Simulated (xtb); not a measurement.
**C3H4F2 (SMILES FC1(F)CC1): GFN1-xTB**

Aim: the vertical singlet–triplet gap of C3H4F2 at GFN1-xTB, from 2 runs. 

Program for the calculation: xtb 6.7.1.

8 further runs of the same task are left out: 8 set aside as unsound or not needed.

### 1 The molecule

C3H4F2: 9 atoms, total charge 0, spin state singlet. SMILES: `FC1(F)CC1`. Geometry: relaxed at PBE0-D4/def2-TZVP.

Bond lengths: F1–C2 1.343 Å, C2–F3 1.343 Å, C2–C4 1.469 Å, C2–C5 1.469 Å, C4–C5 1.536 Å, C4–H6 1.082 Å, C4–H7 1.082 Å, C5–H8 1.082 Å, C5–H9 1.082 Å. Some angles: F1–C2–F3 109.3°, F1–C2–C4 119.5°, F1–C2–C5 119.5°, F3–C2–C4 119.5°, F3–C2–C5 119.5°, C4–C2–C5 63.1°, C2–C4–C5 58.5°, C2–C5–C4 58.5°, C2–C4–H6 117.6°, C2–C4–H7 117.6°.

### 2 Energy and forces at GFN1-xTB

Input file input.inp:

```
$chrg 0
$spin 0
$end
```

Input file struc.xyz:

```xyz
9

F      1.653500    -0.826400     0.516900
C      0.571500    -0.513600    -0.214600
F      0.598200    -1.204400    -1.366000
C      0.068600     0.866300    -0.209800
C     -0.712600    -0.275800     0.457400
H      0.564000     1.577900     0.437800
H     -0.320000     1.261000    -1.139500
H     -1.609500    -0.624100    -0.038100
H     -0.725300    -0.307300     1.539100
```

Run with:

```sh
$ xtb -I input.inp --json --grad --gfn 1 -P 1 -- struc.xyz | tee run.log
```

Standard output:

```text
* xtb version 6.7.1
[...]
          :  # basis functions                  28          :
[...]
          :  # electrons                        30          :
[...]
          :  Hamiltonian                  GFN1-xTB          :
[...]
          :  net charge                          0          :
          :  unpaired electrons                  0          :
[...]
   *** convergence criteria satisfied after 9 iterations ***
[...]
         ::                     SUMMARY                     ::
         :::::::::::::::::::::::::::::::::::::::::::::::::::::
         :: total energy             -18.759368598541 Eh    ::
         :: gradient norm              0.016366105842 Eh/a0 ::
         :: HOMO-LUMO gap              8.774640462946 eV    ::
         ::.................................................::
         :: SCC energy               -18.894528982659 Eh    ::
         :: -> electrostatic           0.039398252613 Eh    ::
         :: repulsion energy           0.137210930124 Eh    ::
         :: dispersion energy         -0.002050546007 Eh    ::
         :: halogen bond corr.         0.000000000000 Eh    ::
         :: add. restraining           0.000000000000 Eh    ::
         :: total charge               0.000000000000 e     ::
         :::::::::::::::::::::::::::::::::::::::::::::::::::::
[...]
        15        2.0000           -0.4632858             -12.6066 (HOMO)
        16                         -0.1408237              -3.8320 (LUMO)
[...]
     #   Z sym  total        # sym  WBO       # sym  WBO       # sym  WBO
 ---------------------------------------------------------------------------
     1   9 F    1.040 --     2 C    0.918
     2   6 C    3.785 --     5 C    0.972     4 C    0.972     3 F    0.918
                             1 F    0.918
     3   9 F    1.040 --     2 C    0.918
     4   6 C    3.936 --     7 H    0.977     6 H    0.977     2 C    0.972
                             5 C    0.943
     5   6 C    3.936 --     9 H    0.977     8 H    0.977     2 C    0.972
                             4 C    0.943
     6   1 H    1.000 --     4 C    0.977
     7   1 H    1.000 --     4 C    0.977
     8   1 H    1.000 --     5 C    0.977
     9   1 H    1.000 --     5 C    0.977
 ---------------------------------------------------------------------------
[...]
          | TOTAL ENERGY              -18.759368598541 Eh   |
          | GRADIENT NORM               0.016366105842 Eh/α |
          | HOMO-LUMO GAP               8.774640462946 eV   |
           -------------------------------------------------
[...]
```

Standard error:

```text
normal termination of xtb
```

It took 0.025 s on 1 thread of Intel Xeon 6975P-C (Granite Rapids), shared host.

### 3 The triplet

Input file .CHRG:

```
0
```

Input file .UHF:

```
2
```

Input file coord:

```
$coord angs
     1.6535000    -0.8264000     0.5169000  F
     0.5715000    -0.5136000    -0.2146000  C
     0.5982000    -1.2044000    -1.3660000  F
     0.0686000     0.8663000    -0.2098000  C
    -0.7126000    -0.2758000     0.4574000  C
     0.5640000     1.5779000     0.4378000  H
    -0.3200000     1.2610000    -1.1395000  H
    -1.6095000    -0.6241000    -0.0381000  H
    -0.7253000    -0.3073000     1.5391000  H
$end
```

Run with:

```sh
$ xtb coord --grad --gfn1 --parallel 1 > run.log 2> xtb.err
```

Standard output (excerpt; [...] marks lines left out):

```text
* xtb version 6.7.1
[...]
[WARNING] Please study the warnings concerning your input carefully
-1- prog_main_parseArguments: The use of '--gfn1' is discouraged, please use '--gfn 1' next time
########################################################################
[...]
          :  # basis functions                  28          :
[...]
          :  # electrons                        30          :
[...]
          :  Hamiltonian                  GFN1-xTB          :
[...]
          :  net charge                          0          :
          :  unpaired electrons                  2          :
[...]
   *** convergence criteria satisfied after 14 iterations ***
[...]
         ::                     SUMMARY                     ::
         :::::::::::::::::::::::::::::::::::::::::::::::::::::
         :: total energy             -18.417231183199 Eh    ::
         :: gradient norm              0.209867543340 Eh/a0 ::
         :: HOMO-LUMO gap              0.207206052107 eV    ::
         ::.................................................::
         :: SCC energy               -18.552391567317 Eh    ::
         :: -> electrostatic           0.034133714663 Eh    ::
         :: repulsion energy           0.137210930124 Eh    ::
         :: dispersion energy         -0.002050546007 Eh    ::
         :: halogen bond corr.         0.000000000000 Eh    ::
         :: add. restraining           0.000000000000 Eh    ::
         :: total charge               0.000000000014 e     ::
         :::::::::::::::::::::::::::::::::::::::::::::::::::::
[...]
        16        0.9821           -0.1300710              -3.5394 (HOMO)
        17        0.0179           -0.1224563              -3.3322 (LUMO)
[...]
          | TOTAL ENERGY              -18.417231183199 Eh   |
          | GRADIENT NORM               0.209867543340 Eh/α |
          | HOMO-LUMO GAP               0.207206052107 eV   |
           -------------------------------------------------
[...]
```

Standard error:

```text
normal termination of xtb
```

It took 0.025 s on 1 thread of Intel Xeon 6975P-C (Granite Rapids), shared host.

### 4 What came out

At GFN1-xTB:

| quantity | value |
| --- | --- |
| singlet: total energy | -18.75937 Eh |
| singlet: dipole moment | 2.52 D |
| singlet: HOMO energy | -12.61 eV |
| singlet: LUMO energy | -3.83 eV |
| singlet: HOMO–LUMO gap | 8.77 eV |
| singlet: dispersion energy | -5.38 kJ/mol |
| singlet: largest force on an atom | 0.656 eV/Å |
| triplet: total energy | -18.41723 Eh |
| triplet: dipole moment | 0.59 D |
| triplet: HOMO energy (partly filled) | -3.54 eV |
| triplet: LUMO energy | -3.33 eV |
| triplet: dispersion energy | -5.38 kJ/mol |
| triplet: largest force on an atom | 6.387 eV/Å |
| vertical energy of the triplet above the singlet | 9.310 eV |

**Reading.** The method runs without spin polarisation, so open shells lack the exchange term that lowers high spin: such gaps come out too high and can have the wrong sign. The largest force (singlet) is 0.66 eV/Å: the shape isn't a stationary point for this species at this level. At this shape the triplet lies 9.31 eV (215 kcal/mol) above the singlet. Mulliken charges (singlet) run from -0.26 on F1 to +0.46 on C2.
